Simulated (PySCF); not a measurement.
C₃H₇O (SMILES [CH2]OCC), doublet, at a GFN2-xTB geometry. Base run: MP2/3-21G (PySCF).

Here is a job for PySCF.
```python
from pyscf import gto, scf, mp

mol = gto.M(
    atom='''
O     0.144342   -0.718650    0.067047
C    -0.007353    0.665673   -0.151109
C     1.413592   -1.200723   -0.007712
C    -1.467308    1.034826    0.057513
H     0.635332    1.225003    0.545541
H     0.307875    0.915086   -1.175526
H     2.243028   -0.524085    0.103346
H     1.497669   -2.231607    0.271952
H    -2.092367    0.476691   -0.634090
H    -1.771387    0.790990    1.071910
H    -1.608478    2.098472   -0.111658
''',
    basis='3-21g',
    charge=0,
    spin=1,
    verbose=5,
)

mf = scf.UHF(mol)
mf.kernel()

pt = mp.MP2(mf)
pt.kernel()
print('E(MP2) = %.10f' % pt.e_tot)
```

The base run was repeated with changes; each row names its change, and settings that it needs were set with it.

```csv
change,ΔE vs base (kcal/mol),SCF-reference <S^2>,SCF cycles,outcome
base,0.000,0.760,12,converged
charge = 1; multiplicity = 3,…,…,20,converged
charge = -1; multiplicity = 1,75.2,0.000,11,converged
charge = 0; multiplicity = 6,516.9,8.787,27,converged
charge = 1; multiplicity = 1,152.8,0.000,11,converged
charge = 0; multiplicity = 4,-,-,50,not converged
charge = 2; multiplicity = 2,560.8,0.762,29,converged
```

Complete the blanks.


- charge = 1; multiplicity = 3, ΔE vs base (kcal/mol): 249.5
- charge = 1; multiplicity = 3, SCF-reference <S^2>: 2.016

Open shells are given as the SCF converged; they aren't shown to be the lowest states, and a large step between rows can be another state.

All states are at the same geometry, so the differences are vertical. Another spin state of an ion may lie lower. Anions depend strongly on diffuse functions, and one that lies above the neutral species isn't bound at this level. A row whose <S^2> is well above S(S+1) is a mixture of spin states.
